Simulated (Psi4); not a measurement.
**DSD-PBEP86/6-31G(d) (density fitting for correlation, spherical functions) run of C4H8 (cis-2-butene)**

What is the vertical ionisation energy of C4H8 (cis-2-butene) at DSD-PBEP86/6-31G* (density fitting for correlation, spherical functions)? 

Program for the calculation: Psi4 1.11.

## (1) The system as given

C4H8: 12 atoms, total charge 0, spin state singlet. SMILES: `C/C=C\C`. Geometry: relaxed at PBE0-D4/def2-TZVP.

Bond lengths: C1–C2 1.491 Å, C2–C3 1.330 Å, C3–C4 1.491 Å, C1–H5 1.095 Å, C1–H6 1.095 Å, C1–H7 1.090 Å, C2–H8 1.088 Å, C3–H9 1.088 Å, C4–H10 1.095 Å, C4–H11 1.090 Å, C4–H12 1.095 Å. Some angles: C1–C2–C3 127.6°, C2–C3–C4 127.6°, C1–C2–H8 115.2°, C3–C2–H8 117.2°, C2–C1–H5 110.7°, C2–C1–H6 110.7°, C2–C1–H7 112.9°, C2–C3–H9 117.2°, C4–C3–H9 115.2°, C3–C4–H10 110.7°.

## (2) The energy at DSD-PBEP86/6-31G(d) (density fitting for correlation, spherical functions)

calc.py

```python
import psi4

psi4.set_memory('2200 MB')
psi4.set_num_threads(1)
psi4.set_output_file('output.dat', False)

molecule = psi4.geometry("""
0 1
C     -1.021990     1.259800    -0.102080
C     -0.674530     0.097590     0.764880
C      0.275700    -0.810920     0.562050
C      1.227960    -0.891580    -0.582400
H     -2.064420     1.199680    -0.431230
H     -0.924520     2.199130     0.451770
H     -0.394570     1.329310    -0.990670
H     -1.277230    -0.006670     1.664540
H      0.382190    -1.593540     1.310170
H      1.119850    -1.844880    -1.109860
H      1.088360    -0.090460    -1.308280
H      2.263210    -0.847470    -0.228900
units angstrom
symmetry c1
no_reorient
no_com
""")

options = {'puream': True, 'e_convergence': 1e-09, 'd_convergence': 1e-08, 'scf_type': 'pk', 'dft_radial_points': 99, 'dft_spherical_points': 590, 'num_frozen_docc': 4}
psi4.set_options(options)

E = psi4.energy("dsd-pbep86/6-31G*")
print('E =', round(E, 9))
```

Launch:

```
python calc.py
```

output.dat:

```text
[...]
  Running in c1 symmetry.
[...]
  Nuclear repulsion =  117.996749127981744
[...]
  Multiplicity = 1
[...]
  Nalpha       = 16
  Nbeta        = 16
[...]
    Number of basis functions: 72
[...]
   @RKS iter   1:  -156.41530268675282   -6.36377e-01   6.49299e-03 DIIS/ADIIS
[...]
   @RKS iter  10:  -156.54949124976181   -1.67688e-12   2.81516e-09 DIIS
[...]
    Orbital Energies [Eh]
    ---------------------
    Doubly Occupied:
       1A    -10.850473     2A    -10.849104     3A    -10.843693
       4A    -10.843676     5A     -0.983364     6A     -0.893401
       7A     -0.812575     8A     -0.653462     9A     -0.594175
      10A     -0.520406    11A     -0.518514    12A     -0.501320
      13A     -0.483784    14A     -0.459752    15A     -0.423445
      16A     -0.307334
[...]
  @RKS Final Energy:  -156.54949124976181
   => Energetics <=
    Nuclear Repulsion Energy =            117.9967491279817438
    One-Electron Energy =                -442.9704488720680047
    Two-Electron Energy =                 175.4741645377623342
    DFT Exchange-Correlation Energy =      -7.0499560434378790
    Empirical Dispersion Energy =           0.0000000000000000
    VV10 Nonlocal Energy =                  0.0000000000000000
    Total Energy =                       -156.5494912497618145
[...]
 Multipole Moments:
 ------------------------------------------------------------------------------------
     Multipole            Electronic (a.u.)      Nuclear  (a.u.)        Total (a.u.)
 ------------------------------------------------------------------------------------
 L = 1.  Multiply by 2.5417464519 to convert [e a0] to [Debye]
 Dipole X            :          1.8367947           -1.8222440            0.0145507
 Dipole Y            :          3.2870558           -3.2608358            0.0262199
 Dipole Z            :         -6.1195298            6.0702538           -0.0492760
 Magnitude           :                                                    0.0576830
[...]
```

Standard output:

```text
E = -156.821630635
```

It took 12 s on 1 thread of Intel Xeon 6975P-C (Granite Rapids), shared host; peak memory 1.5 GiB.

## (3) The doublet cation, same level

job.json

```json
{
  "schema_name": "qcschema_input",
  "schema_version": 1,
  "molecule": {
    "schema_name": "qcschema_molecule",
    "schema_version": 2,
    "symbols": ["C", "C", "C", "C", "H", "H", "H", "H", "H", "H", "H", "H"],
    "geometry": [-1.9312812, 2.38067697, -0.19290324, -1.27467696, 0.18441837, 1.44541372, 0.52099749, -1.53241671, 1.06212057, 2.32050809, -1.68484202, -1.10057649, -3.90118841, 2.26706664, -0.8149066, -1.7470896, 4.15575341, 0.85372157, -0.74562924, 2.51203183, -1.87209498, -2.4136149, -0.01260447, 3.14552472, 0.72223443, -3.01135417, 2.47586248, 2.1162098, -3.48631793, -2.09733144, 2.05670232, -0.17094463, -2.47229089, 4.27684706, -1.6014862, -0.43255831],
    "molecular_charge": 1,
    "molecular_multiplicity": 2,
    "fix_symmetry": "c1",
    "fix_com": true,
    "fix_orientation": true
  },
  "driver": "energy",
  "model": {
    "method": "dsd-pbep86",
    "basis": "6-31G*"
  },
  "keywords": {
    "reference": "uks",
    "puream": true,
    "e_convergence": 1e-09,
    "d_convergence": 1e-08,
    "scf_type": "pk",
    "dft_radial_points": 99,
    "dft_spherical_points": 590,
    "num_frozen_docc": 4,
    "maxiter": 100
  }
}
```

Launch:

```
psi4 --qcschema job.json -n 1 --memory 2200MB
```

stdout:

```text
[...]
  Running in c1 symmetry.
[...]
  Nuclear repulsion =  117.996749242944063
[...]
  Multiplicity = 2
[...]
  Nalpha       = 16
  Nbeta        = 15
[...]
    Number of basis functions: 72
[...]
   @UKS iter   1:  -156.16447340019704   -3.85547e-01   4.61295e-03 ADIIS/DIIS
[...]
   @UKS iter  13:  -156.24072886684061   -2.13163e-12   3.44549e-09 DIIS
[...]
   @S^2 Observed:                7.538578700E-01
[...]
    Orbital Energies [Eh]
    ---------------------
    Alpha Occupied:
       1A    -11.168022     2A    -11.166580     3A    -11.061361
       4A    -11.061342     5A     -1.288353     6A     -1.134763
       7A     -1.068085     8A     -0.910648     9A     -0.866034
      10A     -0.773237    11A     -0.767898    12A     -0.722623
      13A     -0.710125    14A     -0.699041    15A     -0.668343
      16A     -0.614490
    Alpha Virtual:
      17A     -0.164754    18A     -0.015689    19A      0.010965
      20A      0.050825    21A      0.067185    22A      0.068679
      23A      0.074132    24A      0.095931    25A      0.098376
[...]
  @UKS Final Energy:  -156.24072886684061
   => Energetics <=
    Nuclear Repulsion Energy =            117.9967492429440625
    One-Electron Energy =                -434.9407052228181101
    Two-Electron Energy =                 167.6603799321245560
    DFT Exchange-Correlation Energy =      -6.9571528190911458
    Empirical Dispersion Energy =           0.0000000000000000
    VV10 Nonlocal Energy =                  0.0000000000000000
    Total Energy =                       -156.2407288668406125
  UHF NO Occupations:
  HONO-2 :   14  A 1.9995347
  HONO-1 :   15  A 1.9994055
[...]
 Multipole Moments:
 ------------------------------------------------------------------------------------
     Multipole            Electronic (a.u.)      Nuclear  (a.u.)        Total (a.u.)
 ------------------------------------------------------------------------------------
 L = 1.  Multiply by 2.5417464519 to convert [e a0] to [Debye]
 Dipole X            :          1.6201122           -1.8222440           -0.2021318
 Dipole Y            :          2.8995657           -3.2608359           -0.3612701
 Dipole Z            :         -5.3990286            6.0702539            0.6712254
 Magnitude           :                                                    0.7886170
[...]
```

The result, in JSON:

```text
{
 "driver": "energy",
 "model": {
  "method": "dsd-pbep86",
  "basis": "6-31G*"
 },
 "success": true,
 "return_result": -156.49015317080205,
 "properties": {
  "calcinfo_nbasis": 72,
  "calcinfo_nmo": 72,
  "calcinfo_nalpha": 16,
  "calcinfo_nbeta": 15,
  "calcinfo_natom": 12,
  "nuclear_repulsion_energy": 117.99674924294406,
  "return_energy": -156.49015317080205,
  "scf_one_electron_energy": -434.9407052228181,
  "scf_two_electron_energy": 167.66037993212456,
  "scf_xc_energy": -6.957152819091146,
  "scf_dipole_moment": [-0.20213177676734206, -0.3612701295009275, 0.6712253580897025],
  "scf_total_energy": -156.2407288668406,
  "scf_iterations": 13
 }
}
```

Run time: 18 s. Hardware: 1 thread of Intel Xeon 6975P-C (Granite Rapids), shared host; peak memory 1.5 GiB.

## (4) Results

At DSD-PBEP86/6-31G* (density fitting for correlation, spherical functions), 4 core orbitals frozen:

| quantity | value |
| --- | --- |
| singlet C4H8: total energy | -156.82163 Eh |
| singlet C4H8: HOMO energy (SCF part's orbitals) | -8.36 eV |
| singlet C4H8: LUMO energy (SCF part's orbitals) | 3.73 eV |
| singlet C4H8: HOMO–LUMO gap (SCF part's orbitals) | 12.09 eV |
| doublet cation: total energy | -156.49015 Eh |
| doublet cation: HOMO energy (SCF part's orbitals) (highest over α and β) | -16.72 eV |
| doublet cation: LUMO energy (SCF part's orbitals) (lowest over α and β) | -8.43 eV |
| doublet cation: ⟨S²⟩ | 0.754 |
| vertical ionisation energy (to the doublet cation) | 9.020 eV |

**Reading.** Removing an electron at fixed nuclei costs 9.02 eV (208 kcal/mol). −ε(HOMO) before ionisation, 8.36 eV, is 0.66 eV below this ionisation energy. With no_com the log's rotational constants are taken about the origin, not the centre of mass, so they aren't the molecule's.
